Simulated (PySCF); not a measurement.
Gas-phase reaction: 4 CH₃COOH = C₄H₈ (1-butene) + 4 HCOOH

Energies from PySCF, thermal terms from the rigid-rotor harmonic-oscillator model, ideal gas at 1 bar. The comparison is the NASA 1993 polynomial table, which mixes measured and estimated data. S°(298 K) at PBE0/def2-TZVP differs from the NASA 1993 table for C₄H₈ (1-butene) (-15 J/mol/K); whether the harmonic model or the table's entry is off was not settled. † marks an energy on the PBE0/def2-TZVP geometry and frequencies; other levels use their own. 6-31G* has spherical d functions here. All species are closed-shell singlets. B3LYP is the form with VWN-RPA correlation. The harmonic model lacks anharmonicity and excited electronic states, which grow with temperature; levels with a mode under 35 cm⁻¹ are left out. Internal rotation in CH₃COOH, C₄H₈ (1-butene), HCOOH is treated as a harmonic vibration of one conformer, which makes the entropy rough.

log10 K (1 bar standard state):

| T (K) | table | B3LYP/6-31G* | B3LYP/def2-TZVP† | BLYP/def2-TZVP† | HF/6-31G* |
|---|---|---|---|---|---|
| 500 | -13.4 | -15.7 | -13.8 | -11.4 | -16.2 |
| 600 | -9.7 | -12.0 | -10.4 | -8.5 | -12.3 |
| 800 | -5.0 | -7.4 | -6.2 | -4.8 | -7.5 |
| 1400 | 1.1 | -1.7 | -1.0 | -0.2 | -1.5 |
| 2000 | 3.4 | 0.5 | 0.9 | 1.5 | 0.8 |
Ten kJ in ΔG° is worth 1.04 decades in K at 500 K and 0.26 at 2000 K.
